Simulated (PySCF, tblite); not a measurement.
# SiH2F−: changes of charge

What do calculations give for the changes of charge of SiH2F− (`F[SiH2-]`)?

Programs: tblite 0.8.0 and PySCF 2.14.0, with routines of our own; each step states its level. All values are computed. Atoms count from 0.

## 1. The starting structure

4 atoms, charge -1, multiplicity 1; geometry from: start built from the parent or by distance geometry.

## 2. Optimising the geometry with GFN2-xTB

Job settings and geometry (Å):

```
{"job": {"kind": "relax", "xc": "GFN2-xTB", "basis": "xTB"}, "charge": -1, "multiplicity": 1}
F      1.542500    -0.218000    -0.121300
Si    -0.071300     0.002600     0.365100
H     -0.902400    -1.076800    -0.136000
H     -0.548300     1.301700    -0.153500
```

On the command line:

```bash
$ OMP_NUM_THREADS=1 python redox_run.py task.json out
```

This one command runs all jobs of the session in turn.

Standard output:

```text
step      E/eV     max force
  0    -207.75643    2.339
  1    -207.85280    1.933
  2    -208.06342    0.706
  3    -208.07547    0.617
  4    -208.11445    0.552
  5    -208.12192    0.240
  6    -208.12437    0.168
  7    -208.12541    0.104
  8    -208.12593    0.034
  9    -208.12600    0.033
 10    -208.12608    0.028
 11    -208.12618    0.023
 12    -208.12626    0.020
 13    -208.12629    0.008
```

Relaxation path:

```
step  energy from step 0 (eV)  largest force (eV/Å)
   0                   0.0000                2.3385
   1                  -0.0964                1.9328
   2                  -0.3070                0.7058
   3                  -0.3190                0.6167
   4                  -0.3580                0.5516
   5                  -0.3655                0.2401
   6                  -0.3679                0.1682
   7                  -0.3690                0.1042
   8                  -0.3695                0.0341
   9                  -0.3696                0.0327
  10                  -0.3697                0.0282
  11                  -0.3698                0.0233
  12                  -0.3698                0.0195
  13                  -0.3699                0.0079
```

Distances of close pairs at the start and the end, largest changes first:

```
  bond  before (Å)  after (Å)  change (Å)
Si1–H2       1.452      1.528      +0.077
Si1–H3       1.478      1.528      +0.050
F0–Si1       1.700      1.722      +0.022
```

The final coordinates are the input of the step that follows.

## 3. Vibrational analysis with GFN2-xTB

Job settings and geometry (Å):

```
{"job": {"kind": "ir", "xc": "GFN2-xTB", "basis": "xTB"}, "charge": -1, "multiplicity": 1}
F      1.434988    -0.208520    -0.190650
Si    -0.087082     0.019088     0.580863
H     -0.833663    -1.053417    -0.212000
H     -0.493774     1.252395    -0.223921
```

Standard output:

```text
mode    cm-1     km/mol
  1     515.6    200.76
  2     655.1     38.37
  3     740.6    276.38
  4     904.4    452.84
  5    1481.3   2125.14
  6    1595.5    529.96
ZPE 35.245  H(298)-E 46.484  G(298)-E -27.495 kJ/mol  S 248.13 J/(mol K)
```

The strongest bands and the atoms that carry them (share of the mass-weighted mode):

```
cm⁻¹  km/mol              atoms
 516   200.8  F0 61 %, Si1 37 %
 655    38.4   H2 46 %, H3 46 %
 741   276.4   H3 45 %, H2 44 %
 904   452.8   H3 47 %, H2 47 %
1481  2125.1   H2 50 %, H3 46 %
1596   530.0   H3 51 %, H2 47 %
```

## 4. Optimising the geometry at PBE0-D3(BJ)/ma-def2-SVP

Job settings and geometry (Å):

```
{"job": {"xc": "PBE0", "basis": "ma-def2-SVP", "d3": "d3bj", "grid": 1, "kind": "geom"}, "charge": -1, "multiplicity": 1}
F      1.434988    -0.208520    -0.190650
Si    -0.087082     0.019088     0.580863
H     -0.833663    -1.053417    -0.212000
H     -0.493774     1.252395    -0.223921
```

Standard output:

```text
step   0  E = -390.19634506  max force = 0.015631
step   1  E = -390.19772716  max force = 0.006930
step   2  E = -390.19793598  max force = 0.000447
step   3  E = -390.19793823  max force = 0.000226
optimisation converged
```

It took 1.9 s on 1 thread of Intel Xeon at 2.80GHz, shared host.

Step by step:

```
step  energy from step 0 (eV)  largest force component (eV/Å)
   0                   0.0000                          0.8038
   1                  -0.0376                          0.3564
   2                  -0.0433                          0.0230
   3                  -0.0434                          0.0116
```

Close pairs (by a distance rule), those that changed most:

```
  bond  before (Å)  after (Å)  change (Å)
Si1–H3       1.528      1.561      +0.033
Si1–H2       1.528      1.561      +0.032
F0–Si1       1.722      1.739      +0.018
```

The final coordinates are the input of the step that follows.

```
                         at the end point                  value
  point group (found at 0.08 Å tolerance)                     Cs
rotational constants (GHz, main isotopes)  109.0, 13.309, 13.138
```

## 5. Harmonic vibrations (SiH₂F−): PBE0-D3(BJ)/ma-def2-SVP

Job settings and geometry (Å):

```
{"job": {"xc": "PBE0", "basis": "ma-def2-SVP", "d3": "d3bj", "grid": 2, "kind": "hessian"}, "charge": -1, "multiplicity": 1}
F      1.485761    -0.204921    -0.145024
Si    -0.064800     0.014579     0.611690
H     -0.856038    -1.016731    -0.252597
H     -0.542782     1.217604    -0.260400
```

Standard output:

```text
coarse grid: 3952 points
cycle   1  E = -390.0909540893  dE = -2.093e-01  |g| = 5.150e-01  |ddm| = 1.634e+00
cycle   2  E = -390.0056551917  dE =  8.530e-02  |g| = 9.223e-01  |ddm| = 1.148e+00
cycle   3  E = -390.1497798071  dE = -1.441e-01  |g| = 3.680e-02  |ddm| = 5.630e-01
cycle   4  E = -390.1502690515  dE = -4.892e-04  |g| = 1.550e-02  |ddm| = 1.120e-01
cycle   5  E = -390.1503538806  dE = -8.483e-05  |g| = 2.426e-03  |ddm| = 3.273e-02
cycle   6  E = -390.1503558848  dE = -2.004e-06  |g| = 4.169e-04  |ddm| = 6.476e-03
final grid: 34280 points
cycle   7  E = -390.1979266539  dE = -3.241e-06  |g| = 8.950e-04  |ddm| = 7.509e-03
cycle   8  E = -390.1979266120  dE =  4.192e-08  |g| = 1.128e-03  |ddm| = 1.817e-03
cycle   9  E = -390.1979268233  dE = -2.113e-07  |g| = 1.685e-04  |ddm| = 7.546e-04
cycle  10  E = -390.1979268300  dE = -6.748e-09  |g| = 2.468e-05  |ddm| = 2.440e-04
cycle  11  E = -390.1979268302  dE = -2.001e-10  |g| = 5.284e-06  |ddm| = 5.855e-05
cycle  12  E = -390.1979268302  dE = -1.239e-11  |g| = 8.971e-07  |ddm| = 1.385e-05
converged SCF energy = -390.1979268302

mode    cm-1
  1     650.5
  2     740.3
  3     801.0
  4     949.9
  5    1860.8
  6    1864.6
ZPE 41.075  H(298)-E 51.927  G(298)-E -21.595 kJ/mol  S 246.59 J/(mol K)
```

Wall time 7.3 s (1 thread of Intel Xeon at 2.80GHz, shared host); peak memory 0.59 GiB.

Zero-point energy 41.08 kJ/mol (xTB gave 35.24).

## 6. Single point (SiH2F−): B3LYP-D3(BJ)/ma-def2-TZVP

Geometry: PBE0-D3(BJ)/ma-def2-SVP.

Job settings and geometry (Å):

```
{"job": {"kind": "sp", "xc": "B3LYP", "basis": "ma-def2-TZVP", "d3": "d3bj", "grid": 2}, "charge": -1, "multiplicity": 1}
F      1.485761    -0.204921    -0.145024
Si    -0.064800     0.014579     0.611690
H     -0.856038    -1.016731    -0.252597
H     -0.542782     1.217604    -0.260400
```

Standard output:

```text
coarse grid: 3952 points
cycle   1  E = -390.5927337349  dE = -1.748e-01  |g| = 6.365e-01  |ddm| = 1.329e+00
cycle   2  E = -390.3885596476  dE =  2.042e-01  |g| = 1.332e+00  |ddm| = 1.221e+00
cycle   3  E = -390.6707046491  dE = -2.821e-01  |g| = 5.218e-02  |ddm| = 6.614e-01
cycle   4  E = -390.6715333052  dE = -8.287e-04  |g| = 3.009e-02  |ddm| = 1.421e-01
cycle   5  E = -390.6718130292  dE = -2.797e-04  |g| = 6.040e-03  |ddm| = 5.367e-02
cycle   6  E = -390.6718192854  dE = -6.256e-06  |g| = 8.435e-04  |ddm| = 7.000e-03
final grid: 34280 points
cycle   7  E = -390.6706443647  dE = -9.839e-06  |g| = 2.191e-03  |ddm| = 1.090e-02
cycle   8  E = -390.6706432904  dE =  1.074e-06  |g| = 3.499e-03  |ddm| = 2.342e-03
cycle   9  E = -390.6706450237  dE = -1.733e-06  |g| = 2.798e-04  |ddm| = 1.449e-03
cycle  10  E = -390.6706450400  dE = -1.637e-08  |g| = 5.736e-05  |ddm| = 3.182e-04
cycle  11  E = -390.6706450412  dE = -1.126e-09  |g| = 1.355e-05  |ddm| = 9.065e-05
converged SCF energy = -390.6706450412
```

Run time: 0.77 s. Hardware: 1 thread of Intel Xeon at 2.80GHz, shared host.

## 7. Single point (SiH2F radical): B3LYP-D3(BJ)/ma-def2-TZVP

Geometry: PBE0-D3(BJ)/ma-def2-SVP, that of another charge or spin state.

Job settings and geometry (Å):

```
{"job": {"kind": "sp", "xc": "B3LYP", "basis": "ma-def2-TZVP", "d3": "d3bj", "grid": 2}, "charge": 0, "multiplicity": 2}
F      1.485761    -0.204921    -0.145024
Si    -0.064800     0.014579     0.611690
H     -0.856038    -1.016731    -0.252597
H     -0.542782     1.217604    -0.260400
```

Standard output:

```text
final grid: 34280 points
cycle   1  E = -390.5818008503  dE = -2.149e-02  |g| = 1.349e-01  |ddm| = 5.152e-01
cycle   2  E = -390.5862148974  dE = -4.414e-03  |g| = 1.128e-01  |ddm| = 3.341e-01
cycle   3  E = -390.5927715556  dE = -6.557e-03  |g| = 2.129e-02  |ddm| = 1.349e-01
cycle   4  E = -390.5928778493  dE = -1.063e-04  |g| = 8.613e-03  |ddm| = 1.155e-02
cycle   5  E = -390.5929039949  dE = -2.615e-05  |g| = 1.077e-03  |ddm| = 5.540e-03
cycle   6  E = -390.5929049508  dE = -9.560e-07  |g| = 2.531e-04  |ddm| = 1.640e-03
cycle   7  E = -390.5929050107  dE = -5.984e-08  |g| = 7.434e-05  |ddm| = 3.533e-04
cycle   8  E = -390.5929050170  dE = -6.325e-09  |g| = 1.792e-05  |ddm| = 1.386e-04
converged SCF energy = -390.5929050170
```

Wall time 1.3 s (1 thread of Intel Xeon at 2.80GHz, shared host).

## 8. Optimising the geometry with GFN2-xTB

This step treats SiH2F radical, labelled `F[SiH2]` (the label fixes atoms and charge, not where charge and spin sit).

Job settings and geometry (Å):

```
{"job": {"kind": "relax", "xc": "GFN2-xTB", "basis": "xTB"}, "charge": 0, "multiplicity": 2}
F      1.502000    -0.211000    -0.150300
Si    -0.075500     0.023200     0.588700
H     -0.838600    -1.024300    -0.249400
H     -0.545300     1.232200    -0.281000
```

Standard output:

```text
step      E/eV     max force
  0    -202.90358    3.461
  1    -203.15636    2.575
  2    -203.31105    2.544
  3    -203.39847    0.596
  4    -203.41633    0.584
  5    -203.48622    0.322
  6    -203.49356    0.173
  7    -203.49437    0.110
  8    -203.49583    0.170
  9    -203.49707    0.189
 10    -203.49848    0.137
 11    -203.49919    0.056
 12    -203.49934    0.015
 13    -203.49935    0.006
```

Along the way:

```
step  energy from step 0 (eV)  largest force (eV/Å)
   0                   0.0000                3.4608
   1                  -0.2528                2.5746
   2                  -0.4075                2.5443
   3                  -0.4949                0.5960
   4                  -0.5127                0.5842
   5                  -0.5826                0.3221
   6                  -0.5900                0.1735
   7                  -0.5908                0.1105
   8                  -0.5923                0.1696
   9                  -0.5935                0.1890
  10                  -0.5949                0.1370
  11                  -0.5956                0.0564
  12                  -0.5958                0.0154
  13                  -0.5958                0.0057
```

Distances of close pairs at the start and the end, largest changes first:

```
  bond  before (Å)  after (Å)  change (Å)
F0–Si1       1.758      1.621      -0.137
Si1–H3       1.562      1.448      -0.114
Si1–H2       1.543      1.448      -0.096
```

The final coordinates are the input of the step that follows.

## 9. Harmonic vibrations with GFN2-xTB

Job settings and geometry (Å):

```
{"job": {"kind": "ir", "xc": "GFN2-xTB", "basis": "xTB"}, "charge": 0, "multiplicity": 2}
F      1.428556    -0.190852    -0.090656
Si    -0.120029     0.027596     0.335222
H     -0.803703    -1.151492    -0.152759
H     -0.462216     1.334824    -0.183845
```

Standard output:

```text
mode    cm-1     km/mol
  1     558.3     89.11
  2     619.9     90.96
  3     696.1    112.89
  4     792.7    217.68
  5    2380.0     74.70
  6    2384.7    562.63
ZPE 44.452  H(298)-E 55.756  G(298)-E -19.588 kJ/mol  S 252.70 J/(mol K)
```

Which atoms move in the most intense modes:

```
cm⁻¹  km/mol              atoms
 558    89.1   H3 44 %, H2 44 %
 620    91.0   H2 45 %, H3 44 %
 696   112.9   H2 48 %, H3 48 %
 793   217.7  F0 60 %, Si1 39 %
2380    74.7   H2 63 %, H3 35 %
2385   562.6   H3 61 %, H2 34 %
```

## 10. Relaxing the molecule at PBE0-D3(BJ)/ma-def2-SVP

This step treats SiH2F radical, labelled `F[SiH2]` (the label fixes atoms and charge, not where charge and spin sit).

Job settings and geometry (Å):

```
{"job": {"xc": "PBE0", "basis": "ma-def2-SVP", "d3": "d3bj", "grid": 1, "kind": "geom"}, "charge": 0, "multiplicity": 2}
F      1.428556    -0.190852    -0.090656
Si    -0.120029     0.027596     0.335222
H     -0.803703    -1.151492    -0.152759
H     -0.462216     1.334824    -0.183845
```

Standard output:

```text
step   0  E = -390.14105850  max force = 0.018749
step   1  E = -390.14400601  max force = 0.002410
step   2  E = -390.14415513  max force = 0.000731
step   3  E = -390.14416142  max force = 0.000128
optimisation converged
```

It took 2.7 s on 1 thread of Intel Xeon at 2.80GHz, shared host.

Step by step:

```
step  energy from step 0 (eV)  largest force component (eV/Å)
   0                   0.0000                          0.9641
   1                  -0.0802                          0.1239
   2                  -0.0843                          0.0376
   3                  -0.0844                          0.0066
```

Distances of close pairs at the start and the end, largest changes first:

```
  bond  before (Å)  after (Å)  change (Å)
Si1–H3       1.448      1.496      +0.048
Si1–H2       1.448      1.496      +0.048
F0–Si1       1.621      1.642      +0.021
```

The next job starts from the end point, and lists it.

```
                         at the end point                  value
  point group (found at 0.08 Å tolerance)                     Cs
rotational constants (GHz, main isotopes)  126.5, 14.932, 14.016
                        dipole moment (D)                   1.70
                                     ⟨S²⟩                  0.751
```

## 11. Harmonic vibrations (SiH₂F radical, F[SiH2]): PBE0-D3(BJ)/ma-def2-SVP

Job settings and geometry (Å):

```
{"job": {"xc": "PBE0", "basis": "ma-def2-SVP", "d3": "d3bj", "grid": 2, "kind": "hessian"}, "charge": 0, "multiplicity": 2}
F      1.493708    -0.192016    -0.074750
Si    -0.073459     0.019556     0.366411
H     -0.851957    -1.133718    -0.182393
H     -0.525672     1.326333    -0.203652
```

Standard output:

```text
coarse grid: 3952 points
cycle   1  E = -390.0540177322  dE = -6.305e-02  |g| = 3.297e-01  |ddm| = 1.267e+00
cycle   2  E = -389.9771299640  dE =  7.689e-02  |g| = 5.910e-01  |ddm| = 6.113e-01
cycle   3  E = -390.0967367054  dE = -1.196e-01  |g| = 2.081e-02  |ddm| = 3.574e-01
cycle   4  E = -390.0970041237  dE = -2.674e-04  |g| = 6.912e-03  |ddm| = 4.120e-02
cycle   5  E = -390.0970405226  dE = -3.640e-05  |g| = 8.152e-04  |ddm| = 1.384e-02
cycle   6  E = -390.0970417824  dE = -1.260e-06  |g| = 2.293e-04  |ddm| = 2.381e-03
final grid: 34280 points
cycle   7  E = -390.1440996034  dE = -2.699e-06  |g| = 2.510e-04  |ddm| = 5.432e-03
cycle   8  E = -390.1440996200  dE = -1.657e-08  |g| = 2.959e-04  |ddm| = 5.111e-04
cycle   9  E = -390.1440996494  dE = -2.946e-08  |g| = 5.756e-05  |ddm| = 2.106e-04
cycle  10  E = -390.1440996512  dE = -1.821e-09  |g| = 1.231e-05  |ddm| = 9.704e-05
cycle  11  E = -390.1440996514  dE = -1.638e-10  |g| = 3.437e-06  |ddm| = 3.460e-05
cycle  12  E = -390.1440996514  dE = -1.535e-11  |g| = 7.592e-07  |ddm| = 1.291e-05
converged SCF energy = -390.1440996514

mode    cm-1
  1     693.8
  2     778.5
  3     846.7
  4     909.9
  5    2191.7
  6    2234.8
ZPE 45.790  H(298)-E 56.542  G(298)-E -18.152 kJ/mol  S 250.52 J/(mol K)
```

Wall time 13 s (1 thread of Intel Xeon at 2.80GHz, shared host); peak memory 0.62 GiB.

Zero-point energy 45.79 kJ/mol (xTB gave 44.45).

(Part 1 of 3 ends here.)
